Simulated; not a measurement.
Program: an electronic-structure code.

Input:

```yaml
crystal:
  periodic: [false, false, false]
  atoms:
    - { symbol: C, position_ang: [1.500056, 0.614544, -0.12292] }
    - { symbol: C, position_ang: [0.606943, -0.110615, 0.191797] }
    - { symbol: O, position_ang: [-0.344885, -0.908976, 0.587338] }
    - { symbol: S, position_ang: [-1.738686, -0.965222, -0.386029] }
    - { symbol: H, position_ang: [2.299402, 1.247662, -0.401861] }
    - { symbol: H, position_ang: [1.650056, 0.714544, -0.12292] }
basis:
  gaussian: { orbitals: "6-31G*" }
hamiltonian:
  xc: { name: BHLYP }
neb:
  order_check: false
  images: 7
  f_tol: 0.05
  max_iterations: 8
  optimiser: fire
  climbing: immediate
  final_atoms:
    - { symbol: C, position_ang: [1.3851099, 0.62663823, -0.10136715] }
    - { symbol: C, position_ang: [0.32421423, 0.15130389, 0.1416654] }
    - { symbol: O, position_ang: [-0.83724734, -0.40507157, 0.44340928] }
    - { symbol: S, position_ang: [-1.68768935, -1.67759436, -0.80958133] }
    - { symbol: H, position_ang: [2.32705026, 1.05268859, -0.32758136] }
    - { symbol: H, position_ang: [-1.51144771, 0.25205522, 0.65344417] }
  initial_path: idpp
```

Launched with:

```bash
$ dft run input.yaml --threads 1 --pin off --max-ram 2048MiB --backend cpu --events-out ev --progress --plain --runs-dir out
```

What happens when this is run, and what is wrong with the input?

The last atom was typed 0.18 Å from the first. The program accepted the input, but its numbers aren't properties of this system. The calculation hadn't finished when its time ran out.

```
WARN: NEB end point (image 0): max|allowed force component| = 1.657e3 eV/Å (the criterion of neb.relax_end_points is 1.000e-2). That is over neb.f_tol: it is no minimum, so the barrier can be far off. Relax it first
NEB end point (image 8): max|allowed force component| = 1.289e-2 eV/Å (the criterion of neb.relax_end_points is 1.000e-2)
NEB iter   1: max|band force component| = 1.101e2 eV/Å  barrier→ = -211.9960 eV  barrier← = 21.0903 eV  CI = image 1  Δτ_max = 0.2000 Å  (343 SCF iters)
NEB iter   2: max|band force component| = 3.861e1 eV/Å  barrier→ = -224.8266 eV  barrier← = 8.2597 eV  CI = image 1  Δτ_max = 0.2000 Å  (277 SCF iters)
NEB iter   3: max|band force component| = 1.036e2 eV/Å  barrier→ = -211.1213 eV  barrier← = 21.9650 eV  CI = image 1  Δτ_max = 0.2000 Å  (280 SCF iters)
NEB iter   4: max|band force component| = 3.240e2 eV/Å  barrier→ = -164.0101 eV  barrier← = 69.0762 eV  CI = image 1  Δτ_max = 0.2000 Å  (259 SCF iters)
NEB iter   5: max|band force component| = 3.457e2 eV/Å  barrier→ = -166.9723 eV  barrier← = 66.1140 eV  CI = image 1  Δτ_max = 0.2000 Å  (233 SCF iters)
NEB iter   6: max|band force component| = 2.716e3 eV/Å  barrier→ = 56.5085 eV  barrier← = 289.5947 eV  CI = image 1  Δτ_max = 0.2000 Å  (231 SCF iters)
NEB iter   7: max|band force component| = 1.348e2 eV/Å  barrier→ = -201.6512 eV  barrier← = 31.4351 eV  CI = image 1  Δτ_max = 0.0345 Å  (199 SCF iters)
Error: SIGTERM received: run cancelled behind 481 evaluations of the mean field
```

The BHLYP/6-31G* path search behind this (6 atoms in its input) was stopped at its time limit after 90 s of wall time on one thread of Arm Neoverse V2, with a peak memory of 0.12 GiB. The host was shared, so the time is rough. The program was a development build.
